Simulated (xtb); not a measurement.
xtb input:

```bash
xtb mol.xyz --gfn 2 --ohess tight --chrg 0 --uhf 1
```
mol.xyz:
```
9

C      1.28161551    -0.29631225    -0.03576057
C      0.07608341     0.65985158    -0.03200462
N     -1.26723785     0.02368525     0.02640207
H      1.21718753    -0.93069879     0.85337454
H      1.27080293    -0.87018598    -0.85186657
H      0.05241030     1.32199161    -0.87832094
H      0.03691122     1.29452677     0.88773165
H     -1.34461719    -0.62162821     0.80219133
H     -1.36049384    -0.63269745    -0.82909000
```

Task: Which total energy does the run end on?

Result: -10.15448 Eh (GFN2-xTB).
